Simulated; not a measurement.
The same path of BF2H + H (5 atoms, charge 0, multiplicity 2) was run twice with different band settings. Lost on the way: B1–H2. Made: H2–H5.

Method: UKS r2SCAN-D4/6-31G*.

Relaxed end points:

```xyz
5
Properties=species:S:1:pos:R:3
B 0.000 0.002 -0.176
H 0.000 0.009 1.018
F 1.133 -0.001 -0.854
F -1.133 -0.001 -0.854
H 0.000 -0.009 3.387
```

```xyz
5
Properties=species:S:1:pos:R:3
B 0.000 0.000 -0.487
H 0.000 -0.001 2.266
F 1.145 0.000 -1.135
F -1.145 0.000 -1.135
H 0.000 -0.001 3.011
```

Common settings: climbing image yes; spring 5.0 eV/Å²; optimiser quadratic models (default); start path through a guess of the saddle point; force threshold 0.03 eV/Å; iteration limit 60; end points relaxed.

| run | movable images |
| --- | --- |
| 1 | 5 |
| 2 | 3 |

(1) What does each run give, and how far can it be trusted?

Results:

(1) Run 1: converged after 14 iterations, highest image 0.354 eV above the first end. A vibrational analysis at the climbing image gives one clearly imaginary mode, 981i cm⁻¹: a first-order saddle point.
Run 2: converged after 16 iterations, highest image 0.354 eV above the first end. Another band between the same ends (5 images) ends at a top of the same energy, where a vibrational analysis finds 1 clearly imaginary mode. So few images can step over the top or miss a turn of the path.

Wall-clock times: r2SCAN-D4/6-31G* relaxation (2 runs, 5 atoms), 10 to 21 s each; r2SCAN-D4/6-31G* vibrational analysis, 29 s; r2SCAN-D4/6-31G* path search (2 runs, 5 atoms), 2.4 to 3.4 min each. They ran on one thread of Arm Neoverse V1. The times give a sense of scale, and aren't a controlled comparison. The hosts were shared with other jobs. The program was a development build.
